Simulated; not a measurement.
System: borane, BH3, charge 0, multiplicity 1. 
Structure (B3LYP-D3(BJ)/def2-TZVP minimum search):
SMILES: B
```xyz
4

B      0.0000     0.0000     0.0000
H     -1.1494    -0.1057    -0.2868
H      0.4289    -0.5640     0.9553
H      0.7205     0.6696    -0.6685
```
Charge 0, spin multiplicity 1.

Basis-set convergence of Hartree-Fock and CCSD correlation energies (hartree) with the program. Cores are frozen in the correlated levels unless marked. Spin-orbit coupling is left out. Non-relativistic.

```csv
basis,functions,E(HF),"E(corr, CCSD)"
def2-SVP,29,-26.37037,-0.11537
def2-TZVPP,73,-26.40070,-0.13512
def2-QZVPP,147,-26.40237,-0.13994
```

Extrapolating the two largest sets (X = 3 and 4) as X^-3: E(corr) = (64·(-0.13994) - 27·(-0.13512))/37 = -0.1435 Eh, an estimate of the basis-set limit. The largest set recovers 97.5 % of it, the smallest 80.4 %.
